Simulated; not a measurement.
Pulling on the C1–H2 bond in CH4 (SMILES C) (multiplicity 1 held, fragments rigid). Energies count from the point at 1.089 Å.
Geometry at that point (charge 0, multiplicity 1):
```
atom    x (Å)    y (Å)    z (Å)
----  -------  -------  -------
C      0.0000   0.0000   0.0000
H     -0.7100  -0.2734  -0.7794
H      0.1263   1.0818   0.0128
H     -0.3757  -0.3331   0.9665
H      0.9594  -0.4752  -0.2000
```

Restricted levels (R-, RO-) in cc, def2 and unpolarised 6-31G sets keep to the state of the molecule at rest. Unrestricted levels (U-) break spin symmetry where that is lower. Full CI gives the lowest state of the spin. Curves can end on different states.

Cores are frozen in the correlated methods.

Programs: an electronic-structure code with Gaussian orbitals.

The comparison value is 4.646 eV (FCI/6-31G). Full CI is exact for the correlated electrons in its own basis alone.

### Question
Order these levels by the size of their error in the energy at R = 3.485 Å, against full CI in the same basis, smallest first: R-MP2/6-31G, U-SCS-MP2/6-31G, R-CCSD/6-31G, U-HF/6-31G. Give each level's value less the comparison value.

### Answer
U-SCS-MP2/6-31G (0.021 eV), R-CCSD/6-31G (0.249 eV), U-HF/6-31G (-0.635 eV), R-MP2/6-31G (1.664 eV)

With the bond this far stretched, CCSD on a closed-shell reference ends too high, which is a failure of the method and not the bond's true energy.

Doubts at one or more of the structures used: a restricted determinant that unrestricted orbitals would lower (R-MP2/6-31G, R-CCSD/6-31G); a spin-contaminated determinant (U-SCS-MP2/6-31G, U-HF/6-31G); other coupled-cluster roots lie near (R-CCSD/6-31G); T1 above 0.05 (R-CCSD/6-31G).
